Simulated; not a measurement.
Cost against result

Saddle point of C2H5ClF (charge -1), singlet ([C₂H₅Cl ([CH3][CH2][Cl]) + F]⁻ → [C₂H₅F ([CH3][CH2][F]) + Cl]⁻; bonds formed: C2–F4; bonds broken: Cl1–C2), PBE0-D4/def2-TZVPD structure:

```
9
angstrom
Cl -2.2703 -0.1723 -0.6997
C -0.3649 -0.3762 0.3149
C 0.4661 0.5586 -0.4982
F 1.2133 -0.8748 1.5604
H -0.3123 -1.4336 0.1389
H -0.7620 -0.0586 1.2601
H 0.0628 1.5725 -0.4608
H 0.4968 0.2450 -1.5436
H 1.4705 0.5393 -0.0720
```

Barriers are electronic and count from the start structure reached by relaxing down the imaginary mode.

Basis: as named in each row; cores frozen in the correlated methods. B3LYP uses VWN-RPA correlation. Extrapolation: Hartree–Fock as exp(−7.88 √X), correlation as X^−2.97.

Times are rough, for one single point on 4 threads of a shared host (Arm Neoverse V1).

The estimate by CCSD(T) at an estimated basis limit (MP2 extrapolated from triple and quadruple zeta, plus CCSD(T) − MP2 in triple zeta) is 0.245 eV.

```csv
method,basis,time (s),barrier (eV),method less estimate
HF,STO-3G,under 1,-0.439,-0.684
PBE-D4,STO-3G,under 1,-1.075,-1.320
SPW92,def2-SVP,under 1,-0.161,-0.406
B3LYP-D4,6-31G,under 1,-0.532,-0.777
PBE-D4,def2-SVP,under 1,-0.211,-0.456
PBE0-D4,def2-SVP,under 1,-0.045,-0.290
SPW92,def2-TZVPPD,1,0.161,-0.084
PBE-D4,def2-TZVPPD,2,0.143,-0.102
BLYP-D4,def2-TZVPPD,2,0.055,-0.190
CCSD(T),def2-SVP,2,0.147,-0.098
wB97M-V,def2-SVP,3,-0.040,-0.285
PBE0-D4,def2-TZVPPD,3,0.242,-0.003
B3LYP-D4,def2-TZVPPD,3,0.145,-0.100
BHLYP-D4,def2-TZVPPD,3,0.207,-0.037
CAM-B3LYP-D4,def2-TZVPPD,3,0.231,-0.014
r2SCAN-D4,def2-TZVPPD,4,0.081,-0.164
r2SCAN0-D4,def2-TZVPPD,4,0.187,-0.058
RPA on PBE,def2-TZVPPD,5,0.170,-0.075
B2PLYP,def2-TZVPPD,6,0.199,-0.046
PBE-QIDH,def2-TZVPPD,6,0.302,0.057
wB97X-V,def2-TZVPPD,7,0.275,0.030
wB97M-V,def2-TZVPPD,8,0.220,-0.025
B97M-V,def2-TZVPPD,8,0.096,-0.149
MP2,def2-QZVPPD,23,0.349,0.104
CCSD(T),def2-TZVPPD,150,0.255,0.010
```

All methods are single points on the PBE0-D4 structures; a negative value means that the method puts the saddle structure below the start.

The T1 diagnostic stays at or below 0.018.

Labels in which every atom is bracketed show which atoms are joined, not bond orders.
